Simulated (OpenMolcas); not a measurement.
# C2H4N2O2 (oxamide): a chain of runs

Wanted: a single-point energy (HF/ANO-RCC-MB), then a single-point energy (CASSCF(10,10)/ANO-RCC-VDZ), then a single-point energy (CASPT2(10,10)/ANO-RCC-VDZ) of C2H4N2O2 (oxamide). 

The calculation is run with OpenMolcas 26.06.

**1. The structure to begin with**

C2H4N2O2 has 10 atoms, charge 0, and is taken as a singlet. SMILES: `NC(=O)C(N)=O`. Geometry: relaxed at GFN2-xTB. This is one conformer, not always the lowest.

Bond lengths: N1–C2 1.337 Å, C2–O3 1.214 Å, C2–C4 1.540 Å, C4–N5 1.337 Å, C4–O6 1.215 Å, N1–H7 1.006 Å, N1–H8 1.009 Å, N5–H9 1.006 Å, N5–H10 1.009 Å. Some angles: N1–C2–O3 126.5°, N1–C2–C4 111.7°, O3–C2–C4 121.8°, C2–C4–N5 111.7°, C2–C4–O6 121.8°, N5–C4–O6 126.5°, C2–N1–H7 121.7°, C2–N1–H8 117.4°, C4–N5–H9 121.7°, C4–N5–H10 117.5°.

**2. The energy at HF/ANO-RCC-MB (DKH2) (run 1)**

The input, input.xyz:

```xyz
10

N     -0.146100    -1.754690    -0.203660
C      0.491840    -0.584130    -0.100450
O      1.692690    -0.409530    -0.149970
C     -0.491210     0.584020     0.098000
N      0.146250     1.754140     0.207870
O     -1.692370     0.409430     0.142920
H      0.351620    -2.617950    -0.338500
H     -1.153370    -1.741480    -0.144580
H     -0.352950     2.617210     0.339800
H      1.153580     1.742960     0.148560
```

The input, step1.inp:

```
* C2H4N2O2 Hartree-Fock
>>> EXPORT MOLCAS_PRINT=2
&GATEWAY
Coord
input.xyz
Basis
ANO-RCC-MB
Group
NoSym
&SEWARD
&SCF
PrOrbitals
0
```

Command:

```
$ export MOLCAS_MEM=1860
$ pymolcas step1.inp > step1.log
```

What it wrote, shortened:

```text
--- Start Module: gateway ---
[...]
--- Stop Module: gateway /rc=_RC_ALL_IS_WELL_ ---
--- Start Module: seward ---
[...]
      Basis functions           34
--- Stop Module: seward /rc=_RC_ALL_IS_WELL_ ---
[...]
--- Start Module: scf ---
[...]
       Convergence after  12 Iterations
[...]
::    Total SCF energy                               -336.4784952111
[...]
      Total spin, S                                     0.0000000000
[...]
      Total electronic charge=   46.000000
      Total            charge=   -0.000000
[...]
      Dipole Moment (debye):
      Origin of the operator (angstrom)=    0.0002   -0.0001   -0.0009
                   X= -7.7249E-04               Y=  3.3344E-03               Z=  4.4932E-03           Total=  5.6484E-03
      Quadrupole Moment (debye*angstrom):
[...]
--- Stop Module: scf /rc=_RC_ALL_IS_WELL_ ---
[...]
```

Run time: 4.5 s. Hardware: 1 thread of Arm Neoverse V1, shared host; peak memory 0.39 GiB.

**3. The energy at CASSCF(10,10)/ANO-RCC-VDZ (DKH2) (run 2)**

input.xyz is that of step 2.

The input, step2.inp:

```
* C2H4N2O2 CASSCF

&GATEWAY
 Coord = input.xyz
 Basis = ANO-RCC-MB
 Group = NoSym

&SEWARD

&RASSCF
 FileOrb = $CurrDir/step1.ScfOrb
 Spin = 1
 Nactel = 10 0 0
 Inactive = 18
 Ras2 = 10
 OrbListing = Nothing
>>> COPY $Project.RunFile RUNFIL1
>>> COPY $Project.RasOrb INPORB

&GATEWAY
 Coord = input.xyz
 Basis = ANO-RCC-VDZ
 Group = NoSym

&SEWARD
>>> COPY $Project.RunFile RUNFIL2

&EXPBAS

&RASSCF
 FileOrb = $Project.ExpOrb
 Spin = 1
 Nactel = 10 0 0
 Inactive = 18
 Ras2 = 10
 OrbListing = Nothing
 OrbAppear = Compact
```

Command:

```
$ export MOLCAS_MEM=1860
$ pymolcas step2.inp > step2.log
```

What it wrote, shortened:

```text
--- Start Module: gateway ---
[...]
--- Stop Module: gateway /rc=_RC_ALL_IS_WELL_ ---
[...]
      Basis functions           34
[...]
      Number of active orbitals                 10
[...]
      Spin quantum number                      0.0
[...]
      Active orbitals                           10
[...]
      Number of CSFs                         19404
[...]
      Number of root(s) required                 1
[...]
      Convergence after 52 iterations
[...]
      printout of CI-coefficients larger than  0.05 for root  1
      energy=    -336.610691
      conf/sym  1111111111     Coeff  Weight
             1  2222200000  -0.94471 0.89248
            27  2222020000   0.09162 0.00839
            28  22220ud000  -0.06331 0.00401
            29  2222002000   0.07440 0.00554
            58  22u2dud000  -0.14706 0.02163
           140  2u2d200ud0  -0.05595 0.00313
[...]
      Natural orbitals and occupation numbers for root  1
      sym 1:   1.988051   1.980386   1.906617   1.976297   1.925213   0.106050   0.062992   0.018221   0.024116   0.012057
      ************************************************************************************************************************
      *                                                    Final results                                                     *
[...]
::    RASSCF root number  1 Total energy:   -336.61069084
[...]
      Basis functions           62
[...]
--- Start Module: expbas ---
[...]
--- Stop Module: expbas /rc=_RC_ALL_IS_WELL_ ---
--- Start Module: rasscf ---
[...]
      Convergence after 17 iterations
[...]
      Natural orbitals and occupation numbers for root  1
      sym 1:   1.986908   1.979607   1.929751   1.975108   1.941128   0.079488   0.050507   0.019193   0.025257   0.013052
      ************************************************************************************************************************
      *                                                    Final results                                                     *
[...]
::    RASSCF root number  1 Total energy:   -336.99051226
[...]
      Total electronic charge=   46.000000
      Total            charge=   -0.000000
[...]
      Dipole Moment (debye):
      Origin of the operator (angstrom)=    0.0002   -0.0001   -0.0009
                   X=  8.0917E-02               Y=  5.0126E-02               Z=  1.4542E-03           Total=  9.5196E-02
      Quadrupole Moment (debye*angstrom):
[...]
--- Stop Module: rasscf /rc=_RC_ALL_IS_WELL_ ---
[...]
```

Wall time 26 s (1 thread of Arm Neoverse V1, shared host); peak memory 0.41 GiB.

**4. A single-point energy at CASPT2(10,10)/ANO-RCC-VDZ (DKH2, ipea shift 0.25 Eh, pt2 variant SS) (run 3)**

input.xyz is that of step 3.

The input, step3.input:

```
&GATEWAY
 Coord=input.xyz
 Basis=ANO-RCC-VDZ
 Group=NoSym

&SEWARD

&RASSCF
 FileOrb=$CurrDir/step2.RasOrb
 Spin=1
 Nactel=10 0 0
 Inactive=18
 Ras2=10
 OrbListing=Nothing
 OrbAppear=Compact

&CASPT2
 Imaginary=0.2
```

Command:

```
$ export MOLCAS_MEM=1860
$ pymolcas step3.input > step3.log
```

What it wrote, shortened:

```text
--- Start Module: gateway ---
[...]
--- Stop Module: gateway /rc=_RC_ALL_IS_WELL_ ---
[...]
      Basis functions           62
[...]
--- Start Module: rasscf ---
[...]
      Number of active orbitals                 10
[...]
      Spin quantum number                      0.0
[...]
      Active orbitals                           10
[...]
      Number of CSFs                         19404
[...]
      Number of root(s) required                 1
[...]
      Convergence after  6 iterations
[...]
      printout of CI-coefficients larger than  0.05 for root  1
      energy=    -336.990512
      conf/sym  1111111111     Coeff  Weight
             1  2222200000   0.95367 0.90948
            27  2222020000  -0.07353 0.00541
            28  22220ud000   0.07483 0.00560
            29  2222002000  -0.07089 0.00503
            58  22u2dud000   0.10134 0.01027
           162  2202220000  -0.13059 0.01705
[...]
      Natural orbitals and occupation numbers for root  1
      sym 1:   1.986908   1.979608   1.929761   1.975109   1.941128   0.079480   0.050505   0.019192   0.025257   0.013052
      ************************************************************************************************************************
      *                                                    Final results                                                     *
[...]
::    RASSCF root number  1 Total energy:   -336.99051226
[...]
      Total electronic charge=   46.000000
      Total            charge=   -0.000000
[...]
      Dipole Moment (debye):
      Origin of the operator (angstrom)=    0.0002   -0.0001   -0.0009
                   X=  8.1171E-02               Y=  5.0248E-02               Z=  1.4569E-03           Total=  9.5476E-02
      Quadrupole Moment (debye*angstrom):
[...]
--- Stop Module: rasscf /rc=_RC_ALL_IS_WELL_ ---
[...]
--- Start Module: caspt2 ---
[...]
      E2 (Variational):          -0.4907696117
      Total energy:            -337.4812818723
[...]
      Reference weight:           0.85395
[...]
::    CASPT2 Root  1     Total energy:   -337.48128187
[...]
--- Stop Module: caspt2 /rc=_RC_ALL_IS_WELL_ ---
[...]
```

It took 16 s on 1 thread of Arm Neoverse V1, shared host; peak memory 0.41 GiB.

**5. What came out**

```
                                                        quantity          value
                              run 1, HF/ANO-RCC-MB: total energy  -336.47850 Eh
                             run 1, HF/ANO-RCC-MB: dipole moment         0.01 D
                               run 1, HF/ANO-RCC-MB: HOMO energy      -12.16 eV
                               run 1, HF/ANO-RCC-MB: LUMO energy        2.58 eV
                             run 1, HF/ANO-RCC-MB: HOMO–LUMO gap       14.74 eV
                  run 2, CASSCF(10,10)/ANO-RCC-VDZ: total energy  -336.99051 Eh
run 2, CASSCF(10,10)/ANO-RCC-VDZ: dipole moment (CASSCF density)         0.10 D
                  run 3, CASPT2(10,10)/ANO-RCC-VDZ: total energy  -337.48128 Eh
run 3, CASPT2(10,10)/ANO-RCC-VDZ: dipole moment (CASSCF density)         0.10 D
```

The shape has a centre of inversion, so the dipole (run 2, CASSCF(10,10)/ANO-RCC-VDZ) should vanish: the solution has broken the symmetry.
